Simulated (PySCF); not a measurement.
Constitutional and geometric isomers with formula C4H6. Gas-phase values, no solvent. One relaxed conformer stands for each flexible species; it need not be the lowest. Strings in code marks are SMILES.

Method: PBE-D3(BJ)/def2-TZVP // B3LYP-D3(BJ)/def2-TZVP in PySCF. All candidates: neutral, multiplicity 1. 

```yaml
dipole_moment: 0.19 D
LUMO: -0.57 eV
HOMO–LUMO gap: 5.48 eV
```

Q: Which member has these values?
A. `C1=CCC1`
B. `CC#CC`
C. `C=C1CC1`
D. `CC1C=C1`

A: A, `C1=CCC1`. The others give `C=C1CC1`: 0.46 D, -0.87 eV, 5.42 eV; `CC1C=C1`: 0.35 D, -0.95 eV, 5.13 eV; `CC#CC`: 0.00 D, 0.65 eV, 6.57 eV
